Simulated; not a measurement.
**Which isomer of CH7OSi+ gives these data?**

These gas-phase data were calculated for one isomer of CH7OSi+ at B3LYP-D3(BJ)/def2-SVP (harmonic, unscaled wavenumbers; equilibrium rotational constants with average atomic masses):

```
rotational constants            : 28.59, 4.756, 4.424 GHz
all wavenumbers above 1500 cm⁻¹ : 3729, 3212, 3207, 3078, 2340, 2333, 2294
```

Candidates:

(1) `C[OH+][SiH3]`, a singlet
(2) `[OH2+]C[SiH3]`, a singlet

Task: Which structure fits?

Result: Candidate (1). 1 mode lies between 3300 and 4000 cm⁻¹, one for each O–H bond, while (2) has 2.

The same quantities for all candidates:

```tsv
	rotational constants (GHz)	wavenumbers above 1500 cm⁻¹	E above the lowest, B3LYP-D3(BJ)/def2-SVP (kcal/mol)
(1)	28.59, 4.756, 4.424	3729, 3212, 3207, 3078, 2340, 2333, 2294	0.0
(2)	23.84, 4.584, 4.172	3708, 3625, 3184, 3097, 2301, 2284, 2243, 1632	28.1
```

Each candidate is one conformer. Programs: an electronic-structure code.

Timing: 4 timed runs behind this (inputs of 10 atoms) needed 52 s to 4.1 min of wall time each, on one thread of Intel Xeon at 2.5 GHz (Skylake/Cascade Lake). The hosts were shared, and the program was a development build.
